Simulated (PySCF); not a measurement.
# NH3: NMR shifts at several levels of theory, part 2 of 2

PySCF 2.14.0. Atoms count from 0. The steps go on from the part before.

### Step 8. NMR shieldings: LC-wPBE/ANO-RCC-VDZP

Job settings and geometry (Å):

```
{"job": {"kind": "nmr", "xc": "LC-wPBE", "basis": "ANO-RCC-VDZP", "pop": false}, "charge": 0, "multiplicity": 1}
N      0.005567     0.002694     0.269341
H      0.924501    -0.196064    -0.106804
H     -0.630350    -0.700539    -0.086466
H     -0.289484     0.898682    -0.098925
```

Level: GIAO LC-wPBE/ANO-RCC-VDZP NMR shielding, non-relativistic, gas phase.

Output:

```text
coarse grid: 2928 points
cycle   1  E = -56.5266624711  dE = -1.296e-01  |g| = 3.164e-01  |ddm| = 2.389e+00
cycle   2  E = -56.5374727451  dE = -1.081e-02  |g| = 2.443e-01  |ddm| = 3.862e-01
cycle   3  E = -56.5495589744  dE = -1.209e-02  |g| = 2.054e-02  |ddm| = 1.449e-01
cycle   4  E = -56.5496597516  dE = -1.008e-04  |g| = 3.476e-03  |ddm| = 1.454e-02
cycle   5  E = -56.5496656075  dE = -5.856e-06  |g| = 4.652e-04  |ddm| = 6.509e-03
final grid: 27112 points
cycle   6  E = -56.5465830829  dE = -1.046e-05  |g| = 4.250e-03  |ddm| = 1.256e-02
cycle   7  E = -56.5465874266  dE = -4.344e-06  |g| = 3.834e-03  |ddm| = 4.567e-03
cycle   8  E = -56.5465888299  dE = -1.403e-06  |g| = 1.792e-04  |ddm| = 2.094e-03
cycle   9  E = -56.5465888583  dE = -2.842e-08  |g| = 4.293e-05  |ddm| = 4.930e-04
cycle  10  E = -56.5465888611  dE = -2.849e-09  |g| = 1.286e-05  |ddm| = 2.120e-04
cycle  11  E = -56.5465888613  dE = -1.973e-10  |g| = 1.667e-06  |ddm| = 6.565e-05
converged SCF energy = -56.5465888613

GIAO shielding tensors (ppm)
atom      isotropic    diamagn.    paramagn.     s11        s22        s33       span
  0 N      275.367     305.061     -29.694    238.201    293.945    293.957     55.756
  1 H       32.007      31.067       0.940     26.104     27.081     42.836     16.732
  2 H       32.004      31.068       0.935     26.102     27.078     42.831     16.729
  3 H       32.004      31.067       0.938     26.103     27.078     42.832     16.729
```

Wall time 0.91 s (1 thread of Intel Xeon at 2.30GHz, shared host).

This run: δ N0 0.0, H1 -0.18 ppm (means over like atoms).

### Step 9. NMR shieldings: HSE06/ANO-RCC-VDZP

Job settings and geometry (Å):

```
{"job": {"kind": "nmr", "xc": "HSE06", "basis": "ANO-RCC-VDZP", "pop": false}, "charge": 0, "multiplicity": 1}
N      0.005567     0.002694     0.269341
H      0.924501    -0.196064    -0.106804
H     -0.630350    -0.700539    -0.086466
H     -0.289484     0.898682    -0.098925
```

With the program's defaults for keys left out, this is: GIAO HSE06/ANO-RCC-VDZP NMR shielding, non-relativistic, gas phase.

Output:

```text
coarse grid: 2928 points
cycle   1  E = -56.4831879640  dE = -7.656e-02  |g| = 3.868e-01  |ddm| = 2.388e+00
cycle   2  E = -56.4571416020  dE =  2.605e-02  |g| = 5.154e-01  |ddm| = 6.782e-01
cycle   3  E = -56.5161259249  dE = -5.898e-02  |g| = 1.599e-02  |ddm| = 3.791e-01
cycle   4  E = -56.5161852595  dE = -5.933e-05  |g| = 2.095e-03  |ddm| = 1.234e-02
cycle   5  E = -56.5161862003  dE = -9.408e-07  |g| = 2.151e-04  |ddm| = 2.142e-03
final grid: 27112 points
cycle   6  E = -56.5131060660  dE = -7.693e-06  |g| = 5.011e-03  |ddm| = 1.550e-02
cycle   7  E = -56.5131010622  dE =  5.004e-06  |g| = 6.956e-03  |ddm| = 7.676e-03
cycle   8  E = -56.5131115251  dE = -1.046e-05  |g| = 9.033e-05  |ddm| = 4.540e-03
cycle   9  E = -56.5131115268  dE = -1.708e-09  |g| = 2.185e-05  |ddm| = 6.072e-05
cycle  10  E = -56.5131115269  dE = -1.209e-10  |g| = 9.435e-07  |ddm| = 2.793e-05
converged SCF energy = -56.5131115269

GIAO shielding tensors (ppm)
atom      isotropic    diamagn.    paramagn.     s11        s22        s33       span
  0 N      273.721     305.138     -31.417    233.979    293.585    293.598     59.619
  1 H       32.105      31.061       1.044     26.282     27.177     42.855     16.574
  2 H       32.101      31.062       1.040     26.280     27.174     42.850     16.570
  3 H       32.102      31.060       1.042     26.280     27.175     42.852     16.571
```

It took 0.94 s on 1 thread of Intel Xeon at 2.30GHz, shared host.

This run: δ N0 0.0, H1 -0.34 ppm (means over like atoms).

### Step 10. NMR shieldings: revPBE/ANO-RCC-VDZP

Job settings and geometry (Å):

```
{"job": {"kind": "nmr", "xc": "revPBE", "basis": "ANO-RCC-VDZP", "pop": false}, "charge": 0, "multiplicity": 1}
N      0.005567     0.002694     0.269341
H      0.924501    -0.196064    -0.106804
H     -0.630350    -0.700539    -0.086466
H     -0.289484     0.898682    -0.098925
```

Level: GIAO revPBE/ANO-RCC-VDZP NMR shielding, non-relativistic, gas phase.

Output:

```text
coarse grid: 2928 points
cycle   1  E = -56.5165133776  dE = -5.041e-02  |g| = 4.634e-01  |ddm| = 2.408e+00
cycle   2  E = -56.4255299725  dE =  9.098e-02  |g| = 7.789e-01  |ddm| = 1.005e+00
cycle   3  E = -56.5639618935  dE = -1.384e-01  |g| = 1.917e-02  |ddm| = 6.558e-01
cycle   4  E = -56.5640481520  dE = -8.626e-05  |g| = 3.923e-03  |ddm| = 2.004e-02
cycle   5  E = -56.5640516725  dE = -3.520e-06  |g| = 4.657e-04  |ddm| = 3.985e-03
final grid: 27112 points
cycle   6  E = -56.5592266458  dE = -8.667e-06  |g| = 7.985e-03  |ddm| = 2.085e-02
cycle   7  E = -56.5592003910  dE =  2.625e-05  |g| = 1.363e-02  |ddm| = 1.491e-02
cycle   8  E = -56.5592403268  dE = -3.994e-05  |g| = 2.326e-04  |ddm| = 9.682e-03
cycle   9  E = -56.5592403391  dE = -1.237e-08  |g| = 9.230e-06  |ddm| = 2.321e-04
cycle  10  E = -56.5592403392  dE = -2.282e-11  |g| = 9.871e-07  |ddm| = 1.082e-05
converged SCF energy = -56.5592403392

GIAO shielding tensors (ppm)
atom      isotropic    diamagn.    paramagn.     s11        s22        s33       span
  0 N      273.891     303.787     -29.896    229.631    296.014    296.028     66.397
  1 H       32.420      31.216       1.204     26.677     27.620     42.963     16.287
  2 H       32.417      31.217       1.200     26.675     27.618     42.958     16.284
  3 H       32.418      31.216       1.202     26.676     27.618     42.960     16.284
```

It took 0.7 s on 1 thread of Intel Xeon at 2.30GHz, shared host.

Key values: δ N0 0.0, H1 -0.60 ppm (means over like atoms).

### Step 11. NMR shieldings: OLYP/ANO-RCC-VDZP

Job settings and geometry (Å):

```
{"job": {"kind": "nmr", "xc": "OLYP", "basis": "ANO-RCC-VDZP", "pop": false}, "charge": 0, "multiplicity": 1}
N      0.005567     0.002694     0.269341
H      0.924501    -0.196064    -0.106804
H     -0.630350    -0.700539    -0.086466
H     -0.289484     0.898682    -0.098925
```

Method: GIAO OLYP/ANO-RCC-VDZP NMR shielding, non-relativistic, gas phase.

Output:

```text
coarse grid: 2928 points
cycle   1  E = -56.5128933701  dE = -5.206e-02  |g| = 4.667e-01  |ddm| = 2.409e+00
cycle   2  E = -56.4204800888  dE =  9.241e-02  |g| = 7.818e-01  |ddm| = 1.095e+00
cycle   3  E = -56.5614637286  dE = -1.410e-01  |g| = 1.841e-02  |ddm| = 7.167e-01
cycle   4  E = -56.5615420921  dE = -7.836e-05  |g| = 4.163e-03  |ddm| = 2.159e-02
cycle   5  E = -56.5615460989  dE = -4.007e-06  |g| = 4.200e-04  |ddm| = 4.032e-03
final grid: 27112 points
cycle   6  E = -56.5551472910  dE = -1.737e-05  |g| = 5.228e-03  |ddm| = 2.148e-02
cycle   7  E = -56.5551369128  dE =  1.038e-05  |g| = 8.667e-03  |ddm| = 1.024e-02
cycle   8  E = -56.5551532409  dE = -1.633e-05  |g| = 2.765e-04  |ddm| = 6.614e-03
cycle   9  E = -56.5551532583  dE = -1.734e-08  |g| = 1.235e-05  |ddm| = 2.817e-04
cycle  10  E = -56.5551532583  dE = -4.169e-11  |g| = 1.135e-06  |ddm| = 1.439e-05
converged SCF energy = -56.5551532583

GIAO shielding tensors (ppm)
atom      isotropic    diamagn.    paramagn.     s11        s22        s33       span
  0 N      276.552     302.612     -26.060    230.107    299.767    299.782     69.675
  1 H       32.361      31.126       1.235     26.559     27.396     43.127     16.568
  2 H       32.357      31.127       1.231     26.557     27.393     43.122     16.564
  3 H       32.358      31.125       1.233     26.558     27.394     43.123     16.565
```

It took 0.69 s on 1 thread of Intel Xeon at 2.30GHz, shared host.

In short: δ N0 0.0, H1 -0.57 ppm (means over like atoms).

### Step 12. NMR shieldings: HCTH407/ANO-RCC-VDZP

Job settings and geometry (Å):

```
{"job": {"kind": "nmr", "xc": "HCTH407", "basis": "ANO-RCC-VDZP", "pop": false}, "charge": 0, "multiplicity": 1}
N      0.005567     0.002694     0.269341
H      0.924501    -0.196064    -0.106804
H     -0.630350    -0.700539    -0.086466
H     -0.289484     0.898682    -0.098925
```

Level: GIAO HCTH407/ANO-RCC-VDZP NMR shielding, non-relativistic, gas phase.

Output:

```text
coarse grid: 2928 points
cycle   1  E = -56.5337439598  dE = -5.141e-02  |g| = 4.817e-01  |ddm| = 2.413e+00
cycle   2  E = -56.4414817164  dE =  9.226e-02  |g| = 7.908e-01  |ddm| = 1.029e+00
cycle   3  E = -56.5853466717  dE = -1.439e-01  |g| = 1.771e-02  |ddm| = 6.674e-01
cycle   4  E = -56.5854210759  dE = -7.440e-05  |g| = 4.125e-03  |ddm| = 2.003e-02
cycle   5  E = -56.5854249568  dE = -3.881e-06  |g| = 4.935e-04  |ddm| = 4.096e-03
final grid: 27112 points
cycle   6  E = -56.5801882439  dE = -1.962e-05  |g| = 1.839e-03  |ddm| = 2.153e-02
cycle   7  E = -56.5801873205  dE =  9.234e-07  |g| = 2.766e-03  |ddm| = 3.044e-03
cycle   8  E = -56.5801889714  dE = -1.651e-06  |g| = 2.414e-04  |ddm| = 2.079e-03
cycle   9  E = -56.5801889843  dE = -1.291e-08  |g| = 1.312e-05  |ddm| = 2.193e-04
cycle  10  E = -56.5801889843  dE = -4.493e-11  |g| = 1.286e-06  |ddm| = 1.790e-05
converged SCF energy = -56.5801889843

GIAO shielding tensors (ppm)
atom      isotropic    diamagn.    paramagn.     s11        s22        s33       span
  0 N      273.522     303.189     -29.667    230.152    295.201    295.213     65.062
  1 H       32.248      31.110       1.138     26.469     27.388     42.887     16.417
  2 H       32.245      31.111       1.134     26.468     27.386     42.882     16.414
  3 H       32.246      31.110       1.136     26.468     27.386     42.883     16.415
```

It took 0.7 s on 1 thread of Intel Xeon at 2.30GHz, shared host.

In short: δ N0 0.0, H1 -0.53 ppm (means over like atoms).

### Step 13. NMR shieldings: wB97X/ANO-RCC-VDZP

Job settings and geometry (Å):

```
{"job": {"kind": "nmr", "xc": "wB97X", "basis": "ANO-RCC-VDZP", "pop": false}, "charge": 0, "multiplicity": 1}
N      0.005567     0.002694     0.269341
H      0.924501    -0.196064    -0.106804
H     -0.630350    -0.700539    -0.086466
H     -0.289484     0.898682    -0.098925
```

Method: GIAO wB97X/ANO-RCC-VDZP NMR shielding, non-relativistic, gas phase.

Output:

```text
coarse grid: 2928 points
cycle   1  E = -56.5385017758  dE = -1.253e-01  |g| = 3.122e-01  |ddm| = 2.397e+00
cycle   2  E = -56.5484295209  dE = -9.928e-03  |g| = 2.483e-01  |ddm| = 3.800e-01
cycle   3  E = -56.5611370673  dE = -1.271e-02  |g| = 1.885e-02  |ddm| = 1.470e-01
cycle   4  E = -56.5612240676  dE = -8.700e-05  |g| = 3.361e-03  |ddm| = 1.291e-02
cycle   5  E = -56.5612289995  dE = -4.932e-06  |g| = 3.792e-04  |ddm| = 5.706e-03
final grid: 27112 points
cycle   6  E = -56.5597373875  dE = -1.302e-05  |g| = 3.371e-03  |ddm| = 1.169e-02
cycle   7  E = -56.5597383549  dE = -9.674e-07  |g| = 3.079e-03  |ddm| = 3.693e-03
cycle   8  E = -56.5597402814  dE = -1.927e-06  |g| = 1.806e-04  |ddm| = 1.678e-03
cycle   9  E = -56.5597403147  dE = -3.328e-08  |g| = 4.331e-05  |ddm| = 5.571e-04
cycle  10  E = -56.5597403178  dE = -3.097e-09  |g| = 1.285e-05  |ddm| = 2.348e-04
cycle  11  E = -56.5597403180  dE = -2.101e-10  |g| = 1.645e-06  |ddm| = 7.145e-05
converged SCF energy = -56.5597403180

GIAO shielding tensors (ppm)
atom      isotropic    diamagn.    paramagn.     s11        s22        s33       span
  0 N      273.370     304.847     -31.477    235.977    292.062    292.071     56.093
  1 H       32.093      31.133       0.960     26.245     27.229     42.804     16.559
  2 H       32.090      31.135       0.955     26.243     27.226     42.800     16.556
  3 H       32.090      31.133       0.958     26.244     27.226     42.801     16.557
```

It took 0.66 s on 1 thread of Intel Xeon at 2.30GHz, shared host.

Key values: δ N0 0.0, H1 -0.22 ppm (means over like atoms).

### Step 14. Comparing the runs: NMR shifts

Isotropic shieldings (ppm), means over like atoms, with basis size and wall time:

```
                   run     H1     N0  functions    time
 mPW1PW91/ANO-RCC-VDZP  32.12  273.0         29  0.76 s
     WP04/ANO-RCC-VDZP  32.07  256.0         29  0.45 s
    B97-2/ANO-RCC-VDZP  32.17  271.5         29  0.45 s
BHandHLYP/ANO-RCC-VDZP  32.00  273.0         29  0.42 s
CAM-B3LYP/ANO-RCC-VDZP  32.10  276.5         29  0.66 s
  wB97X-D/ANO-RCC-VDZP  32.12  271.9         29  0.62 s
  LC-wPBE/ANO-RCC-VDZP  32.01  275.4         29  0.91 s
    HSE06/ANO-RCC-VDZP  32.10  273.7         29  0.94 s
   revPBE/ANO-RCC-VDZP  32.42  273.9         29   0.7 s
     OLYP/ANO-RCC-VDZP  32.36  276.6         29  0.69 s
  HCTH407/ANO-RCC-VDZP  32.25  273.5         29   0.7 s
    wB97X/ANO-RCC-VDZP  32.09  273.4         29  0.66 s
```

### Step 15. What came out

This closing draws on all 2 parts.

| quantity | value |
| --- | --- |
| 1H shifts against TMS (mPW1PW91/ANO-RCC-VDZP, means over atoms taken as alike) | -0.30 ppm |
| shieldings of N (mPW1PW91/ANO-RCC-VDZP) | N0 273.0 ppm |
| range of the shielding of N0 | 256.0 to 276.6 ppm |

**Reading.** Single values in the summary come from the first run of each kind that ended normally (mPW1PW91/ANO-RCC-VDZP), which need not be the best level. At mPW1PW91/ANO-RCC-VDZP: Shielding is most anisotropic at N0 (span 59 ppm, paramagnetic term -32 ppm). In ppm, N0 moves most: its shielding spreads over 20.5 ppm, from 256.0 (WP04/ANO-RCC-VDZP) to 276.6 (OLYP/ANO-RCC-VDZP).
